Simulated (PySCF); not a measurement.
**A workflow on [BPH4]− (SMILES [BH2-]P)**

We compute a geometry optimisation (UTPSS-D4/pc-0), then a single-point energy (NEVPT2(5,5)/jun-cc-pV(D+d)Z), then the vertical excitations (EOM-CCSD/ANO-pVDZ) of [BPH4]−. Input form: a Python script.

Program for the calculation: PySCF 2.14.0.

1 further run of the same task is left out (for a faulty analytic Hessian).

## Step 1: Starting point

The species is [BPH4]− (6 atoms), meant as a doublet with charge -1. SMILES: `[BH2-]P`. All atoms were displaced at random from a relaxed shape. The run starts from this shape.

Bond lengths: B1–P2 1.821 Å, B1–H3 1.061 Å, B1–H4 1.155 Å, P2–H5 1.509 Å, P2–H6 1.545 Å. Angles: B1–P2–H5 105.0°, B1–P2–H6 107.5°, P2–B1–H3 127.9°, P2–B1–H4 119.5°, H5–P2–H6 79.5°, H3–B1–H4 112.6°.

## Step 2: A geometry optimisation at UTPSS-D4/pc-0 (density fitting with cc-pvtz-jkfit) (run 1)

The input, job.py:

```python
from pyscf import gto, dft
from pyscf.geomopt.geometric_solver import kernel as optimise

molecule = gto.M(
    atom='''
B    0.078623  -0.910137  -0.013679
P    0.623488   0.825684  -0.095584
H   -0.910868  -1.277893   0.095055
H    0.854509  -1.755921  -0.140279
H   -0.514002   1.562530  -0.759971
H    0.016129   1.561553   1.119350
''',
    charge=-1,
    max_memory=1860,
    spin=1,
    verbose=3,
    basis='pc-0',
)

calc0 = dft.UKS(molecule)
calc0.xc = 'tpss'
calc0 = calc0.density_fit(auxbasis='cc-pvtz-jkfit')
calc0.max_cycle = 100
calc0.disp = 'd4'
converged, mol_eq = optimise(calc0, maxsteps=100)
print('converged:', converged)
print(mol_eq.tostring())

calc0.reset(mol_eq)
molecule = mol_eq
calc0.kernel()
e_final = calc0.e_tot
print('E = %.10f Eh' % e_final)
```

Launch:

```console
OMP_NUM_THREADS=1 python job.py
```

What it wrote:

```text
maxiter                   100
----------------------------------------------------------
Custom engine selected.
Bonds will be generated from interatomic distances less than 1.20 times sum of covalent radii
18 internal coordinates being used (instead of 18 Cartesians)
Internal coordinate system (atoms numbered from 1):
Distance 1-2
Distance 1-3
Distance 1-4
Distance 2-5
Distance 2-6
Angle 2-1-4
Angle 3-1-4
Angle 1-2-5
Angle 1-2-6
Angle 5-2-6
Out-of-Plane 1-2-3-4
Dihedral 3-1-2-5
Dihedral 3-1-2-6
Dihedral 4-1-2-5
Dihedral 4-1-2-6
Translation-X 1-6
Translation-Y 1-6
Translation-Z 1-6
Rotation-A 1-6
Rotation-B 1-6
Rotation-C 1-6
> ===== Optimization Info: ====
> Job type: Energy minimization
> Maximum number of optimization cycles: 100
> Initial / maximum trust radius (Angstrom): 0.100 / 0.300
> Convergence Criteria:
> Will converge when all 5 criteria are reached:
>  |Delta-E| < 1.00e-06
>  RMS-Grad  < 3.00e-04
>  Max-Grad  < 4.50e-04
>  RMS-Disp  < 1.20e-03
>  Max-Disp  < 1.80e-03
> === End Optimization Info ===

Geometry optimization cycle 1
Cartesian coordinates (Angstrom)
 Atom        New coordinates             dX        dY        dZ
   B   0.078623  -0.910137  -0.013679    0.000000  0.000000  0.000000
   P   0.623488   0.825684  -0.095584    0.000000  0.000000  0.000000
   H  -0.910868  -1.277893   0.095055    0.000000  0.000000 -0.000000
   H   0.854509  -1.755921  -0.140279    0.000000  0.000000  0.000000
   H  -0.514002   1.562530  -0.759971    0.000000  0.000000  0.000000
   H   0.016129   1.561553   1.119350    0.000000  0.000000  0.000000

WARN: Mole.unit (angstrom) is changed to Bohr

WARN: HOMO -0.178487038830127 >= LUMO -0.178487038830113

converged SCF energy = -368.352956090535  <S^2> = 0.75485488  2S+1 = 2.004849
--------------- DFUKS_Scanner gradients ---------------
         x                y                z
0 B    -0.0509199479    -0.0004400884     0.0054545576
1 P    -0.0031898275    -0.0586169202    -0.0023080516
2 H     0.0961555854     0.0279909010    -0.0112268479
3 H    -0.0293505324     0.0199531895     0.0034439295
4 H    -0.0042947139     0.0049189362     0.0077679914
5 H    -0.0084023660     0.0061924164    -0.0031372809
----------------------------------------------
cycle 1: E = -368.352956091  dE = -368.353  norm(grad) = 0.133127
Step    0 : Gradient = 5.435e-02/1.008e-01 (rms/max) Energy = -368.3529560905
Hessian Eigenvalues: 2.30000e-02 2.85983e-02 5.00000e-02 ... 2.45175e-01 2.82888e-01 3.83635e-01

Geometry optimization cycle 2
Cartesian coordinates (Angstrom)
 Atom        New coordinates             dX        dY        dZ
   B   0.085963  -0.946464  -0.020816    0.007340 -0.036327 -0.007137
   P   0.596841   0.912765  -0.089928   -0.026647  0.087081  0.005656
   H  -1.046148  -1.322474   0.107860   -0.135280 -0.044581  0.012805
   H   0.956379  -1.792425  -0.140405    0.101870 -0.036504 -0.000126
   H  -0.514083   1.588527  -0.842227   -0.000081  0.025997 -0.082256
   H   0.069041   1.565986   1.190770    0.052912  0.004433  0.071420
converged SCF energy = -368.377643252927  <S^2> = 0.75479431  2S+1 = 2.0047886
--------------- DFUKS_Scanner gradients ---------------
         x                y                z
0 B    -0.0005572504     0.0113094248     0.0009078959
1 P     0.0009339441    -0.0196999443    -0.0028007647
2 H     0.0090298802     0.0018229956    -0.0013539142
3 H    -0.0026997604    -0.0019731861    -0.0002038304
4 H    -0.0039291555     0.0039832659    -0.0024183433
5 H    -0.0027813204     0.0045609263     0.0058625410
----------------------------------------------
cycle 2: E = -368.377643253  dE = -0.0246872  norm(grad) = 0.0269039
Step    1 : Displace = 9.770e-02/1.430e-01 (rms/max) Trust = 1.000e-01 (=) Grad = 1.098e-02/1.992e-02 (rms/max) E (change) = -368.3776432529 (-2.469e-02) Quality = 1.052
Hessian Eigenvalues: 2.29928e-02 2.85617e-02 5.00000e-02 ... 2.26625e-01 2.86476e-01 3.78063e-01

Geometry optimization cycle 3
Cartesian coordinates (Angstrom)
 Atom        New coordinates             dX        dY        dZ
   B   0.071657  -0.949237  -0.025863   -0.014306 -0.002773 -0.005047
   P   0.602545   0.939569  -0.090163    0.005704  0.026804 -0.000234
   H  -1.073662  -1.342572   0.110257   -0.027515 -0.020098  0.002397
   H   0.971915  -1.769924  -0.131635    0.015536  0.022501  0.008770
   H  -0.504711   1.580797  -0.834514    0.009372 -0.007729  0.007713
   H   0.080521   1.547032   1.177649    0.011480 -0.018954 -0.013121
converged SCF energy = -368.379033250422  <S^2> = 0.75476045  2S+1 = 2.0047548
--------------- DFUKS_Scanner gradients ---------------
         x                y                z
0 B    -0.0000502568     0.0074511026     0.0007521970
1 P     0.0004472887    -0.0058910061    -0.0010991146
2 H     0.0012532717    -0.0015080246    -0.0004593401
3 H    -0.0003085802    -0.0012906273    -0.0002902242
4 H    -0.0005422055     0.0003610406     0.0000824496
5 H    -0.0008038578     0.0008811801     0.0010054435
----------------------------------------------
cycle 3: E = -368.37903325  dE = -0.00139  norm(grad) = 0.0100481
Step    2 : Displace = 2.533e-02/3.419e-02 (rms/max) Trust = 1.414e-01 (+) Grad = 4.102e-03/7.489e-03 (rms/max) E (change) = -368.3790332504 (-1.390e-03) Quality = 1.220
Hessian Eigenvalues: 2.29734e-02 2.79603e-02 4.99997e-02 ... 2.10457e-01 2.86173e-01 3.84933e-01

Geometry optimization cycle 4
Cartesian coordinates (Angstrom)
 Atom        New coordinates             dX        dY        dZ
   B   0.079486  -0.961441  -0.033736    0.007829 -0.012203 -0.007872
   P   0.598995   0.950965  -0.090052   -0.003550  0.011397  0.000111
   H  -1.082976  -1.314429   0.114837   -0.009314  0.028142  0.004580
[... 3 lines left out ...]
converged SCF energy = -368.379223744159  <S^2> = 0.75476867  2S+1 = 2.004763
[... 22 lines left out ...]
converged SCF energy = -368.37925715479  <S^2> = 0.75477206  2S+1 = 2.0047664
[... 22 lines left out ...]
converged SCF energy = -368.379268139069  <S^2> = 0.75476943  2S+1 = 2.0047638
[... 22 lines left out ...]
converged SCF energy = -368.379275374253  <S^2> = 0.75475951  2S+1 = 2.0047539
[... 22 lines left out ...]
converged SCF energy = -368.379280788372  <S^2> = 0.75474528  2S+1 = 2.0047397
[... 22 lines left out ...]
converged SCF energy = -368.379285739083  <S^2> = 0.75472949  2S+1 = 2.0047239
[... 22 lines left out ...]
converged SCF energy = -368.379289223761  <S^2> = 0.75472559  2S+1 = 2.00472
[... 22 lines left out ...]
converged SCF energy = -368.379292441668  <S^2> = 0.75473225  2S+1 = 2.0047267
[... 22 lines left out ...]
converged SCF energy = -368.379297051022  <S^2> = 0.7547492  2S+1 = 2.0047436
[... 21 lines left out ...]
   H   0.126505   1.514796   1.192051    0.022605 -0.001955  0.004274
converged SCF energy = -368.379304916537  <S^2> = 0.754794  2S+1 = 2.0047883
--------------- DFUKS_Scanner gradients ---------------
         x                y                z
0 B     0.0011920456     0.0008963985    -0.0003642055
1 P    -0.0000712479     0.0000563693     0.0001644336
2 H    -0.0009512501    -0.0006129703     0.0003007485
3 H    -0.0002411956    -0.0002069199     0.0000359456
4 H     0.0000478759    -0.0000567939    -0.0000766687
5 H     0.0000235232    -0.0000686236    -0.0000633030
----------------------------------------------
cycle 13: E = -368.379304917  dE = -7.86552e-06  norm(grad) = 0.00197141
Step   12 : Displace = 2.323e-02/3.229e-02 (rms/max) Trust = 3.000e-01 (=) Grad = 8.048e-04/1.535e-03 (rms/max) E (change) = -368.3793049165 (-7.866e-06) Quality = 1.398
Hessian Eigenvalues: 6.56898e-04 4.63714e-03 4.98925e-02 ... 2.69205e-01 3.11914e-01 5.01564e-01

Geometry optimization cycle 14
Cartesian coordinates (Angstrom)
 Atom        New coordinates             dX        dY        dZ
   B   0.072010  -0.966933  -0.101309    0.000829 -0.001482 -0.004431
   P   0.595716   0.950294  -0.117598   -0.002057 -0.000550 -0.006476
   H  -1.086103  -1.329306   0.051144   -0.001536 -0.001376 -0.023549
   H   0.987147  -1.769125  -0.009735    0.000593  0.001086  0.023867
   H  -0.557094   1.570239  -0.788937   -0.014317 -0.005186  0.011964
   H   0.144138   1.514693   1.194528    0.017633 -0.000103  0.002477
converged SCF energy = -368.37931163319  <S^2> = 0.75484222  2S+1 = 2.0048364
--------------- DFUKS_Scanner gradients ---------------
         x                y                z
0 B     0.0010570703     0.0007042565    -0.0002581772
1 P     0.0000487733     0.0001392065     0.0000508482
2 H    -0.0008423724    -0.0005789843     0.0002106486
3 H    -0.0002699779    -0.0001576989     0.0000409309
4 H    -0.0000014202    -0.0000550585    -0.0000521364
5 H     0.0000077915    -0.0000453003     0.0000045681
----------------------------------------------
cycle 14: E = -368.379311633  dE = -6.71665e-06  norm(grad) = 0.0017032
Step   13 : Displace = 1.764e-02/2.288e-02 (rms/max) Trust = 3.000e-01 (=) Grad = 6.953e-04/1.296e-03 (rms/max) E (change) = -368.3793116332 (-6.717e-06) Quality = 1.441
Hessian Eigenvalues: 8.06217e-04 3.97039e-03 4.98913e-02 ... 2.68085e-01 3.12998e-01 3.44138e-01

Geometry optimization cycle 15
Cartesian coordinates (Angstrom)
 Atom        New coordinates             dX        dY        dZ
   B   0.071918  -0.968639  -0.099839   -0.000091 -0.001706  0.001471
   P   0.594308   0.949066  -0.120559   -0.001408 -0.001228 -0.002961
   H  -1.086772  -1.328701   0.038331   -0.000669  0.000605 -0.012814
   H   0.988242  -1.768400  -0.000147    0.001095  0.000725  0.009588
   H  -0.564165   1.567336  -0.783254   -0.007071 -0.002903  0.005684
   H   0.152643   1.515669   1.195150    0.008505  0.000976  0.000621
converged SCF energy = -368.379317076  <S^2> = 0.75487283  2S+1 = 2.0048669
--------------- DFUKS_Scanner gradients ---------------
         x                y                z
0 B     0.0003629345     0.0001658849    -0.0000329942
1 P     0.0001140029     0.0001174261    -0.0000460756
2 H    -0.0002775019    -0.0002186955     0.0000441596
3 H    -0.0001391656    -0.0000421043     0.0000098239
4 H    -0.0000486712    -0.0000022417    -0.0000334618
5 H    -0.0000120582    -0.0000144528     0.0000543726
----------------------------------------------
cycle 15: E = -368.379317076  dE = -5.44281e-06  norm(grad) = 0.000586568
Step   14 : Displace = 8.524e-03/1.234e-02 (rms/max) Trust = 3.000e-01 (=) Grad = 2.395e-04/4.004e-04 (rms/max) E (change) = -368.3793170760 (-5.443e-06) Quality = 1.250
Hessian Eigenvalues: 8.61979e-04 4.22694e-03 4.98753e-02 ... 2.60631e-01 2.94491e-01 3.15036e-01

Geometry optimization cycle 16
Cartesian coordinates (Angstrom)
 Atom        New coordinates             dX        dY        dZ
   B   0.071605  -0.969219  -0.098982   -0.000313 -0.000580  0.000857
   P   0.594130   0.948308  -0.119998   -0.000178 -0.000758  0.000561
   H  -1.086667  -1.327481   0.039481    0.000104  0.001219  0.001150
   H   0.988869  -1.768318  -0.001891    0.000627  0.000082 -0.001744
   H  -0.563357   1.567299  -0.783744    0.000808 -0.000038 -0.000490
   H   0.151528   1.515755   1.194863   -0.001116  0.000087 -0.000287
converged SCF energy = -368.379317801038  <S^2> = 0.75486726  2S+1 = 2.0048613
--------------- DFUKS_Scanner gradients ---------------
         x                y                z
0 B     0.0000274855    -0.0000349401     0.0000040892
1 P     0.0000377278     0.0000202295    -0.0000262702
2 H     0.0000015520     0.0000018509     0.0000009075
3 H    -0.0000310569     0.0000027017    -0.0000013378
4 H    -0.0000226789     0.0000086871    -0.0000075442
5 H    -0.0000135560     0.0000073418     0.0000259759
----------------------------------------------
cycle 16: E = -368.379317801  dE = -7.25038e-07  norm(grad) = 8.39948e-05
Step   15 : Displace = 1.325e-03/1.831e-03 (rms/max) Trust = 3.000e-01 (=) Grad = 3.429e-05/5.023e-05 (rms/max) E (change) = -368.3793178010 (-7.250e-07) Quality = 1.020
Hessian Eigenvalues: 8.53497e-04 4.22015e-03 4.96902e-02 ... 2.70505e-01 3.02215e-01 3.14896e-01

Geometry optimization cycle 17
Cartesian coordinates (Angstrom)
 Atom        New coordinates             dX        dY        dZ
   B   0.071454  -0.969254  -0.098652   -0.000151 -0.000035  0.000330
   P   0.594096   0.948150  -0.119727   -0.000035 -0.000159  0.000271
   H  -1.086707  -1.327728   0.039881   -0.000040 -0.000247  0.000400
   H   0.988972  -1.768245  -0.002465    0.000103  0.000072 -0.000574
   H  -0.562956   1.567369  -0.783925    0.000401  0.000071 -0.000181
   H   0.151253   1.515828   1.194803   -0.000275  0.000073 -0.000060
converged SCF energy = -368.379317822668  <S^2> = 0.75486598  2S+1 = 2.0048601
--------------- DFUKS_Scanner gradients ---------------
         x                y                z
0 B    -0.0000100046    -0.0000115887     0.0000049198
1 P     0.0000118133     0.0000133714    -0.0000082585
2 H     0.0000114928     0.0000026136    -0.0000020378
3 H    -0.0000060193    -0.0000002821    -0.0000021754
4 H    -0.0000043303    -0.0000002449     0.0000006994
5 H    -0.0000034924     0.0000020074     0.0000026666
----------------------------------------------
cycle 17: E = -368.379317823  dE = -2.16303e-08  norm(grad) = 2.95279e-05
Step   16 : Displace = 4.215e-04/6.037e-04 (rms/max) Trust = 3.000e-01 (=) Grad = 1.205e-05/1.966e-05 (rms/max) E (change) = -368.3793178227 (-2.163e-08) Quality = 1.144
Hessian Eigenvalues: 8.53497e-04 4.22015e-03 4.96902e-02 ... 2.70505e-01 3.02215e-01 3.14896e-01
Converged! =D

converged: True
B           0.07145400       -0.96925354       -0.09865187
P           0.59409576        0.94814985       -0.11972693
H          -1.08670726       -1.32772835        0.03988101
H           0.98897163       -1.76824519       -0.00246465
H          -0.56295638        1.56736932       -0.78392498
H           0.15125297        1.51582800        1.19480255

WARN: HOMO -0.162371580985919 >= LUMO -0.162371580985926

converged SCF energy = -368.379317822726  <S^2> = 0.75486591  2S+1 = 2.00486
E = -368.3793178227 Eh
```

It took 1.8 min on 1 thread of Arm Neoverse N1, shared host; peak memory 0.39 GiB.

The path in brief:

```csv
step,energy from the first frame kept (eV),largest force (eV/Å)
0,0.0000,5.1820
1,-0.6718,1.0243
2,-0.7096,0.3851
3,-0.7148,0.1455
4,-0.7157,0.0717
5,-0.7160,0.0286
6,-0.7162,0.0449
7,-0.7163,0.0556
8,-0.7165,0.0403
9,-0.7166,0.0134
10,-0.7166,0.0240
11,-0.7168,0.0517
12,-0.7170,0.0789
13,-0.7172,0.0667
14,-0.7173,0.0206
15,-0.7173,0.0026
16,-0.7173,0.0010
```

After the run. Bond lengths: B1–P2 1.987 Å, B1–H3 1.220 Å, B1–H4 1.220 Å, P2–H5 1.471 Å, P2–H6 1.499 Å. Angles: B1–P2–H5 101.8°, B1–P2–H6 106.2°, P2–B1–H3 122.3°, P2–B1–H4 115.8°, H5–P2–H6 90.2°, H3–B1–H4 120.8°.

[end of part 1 of 3]
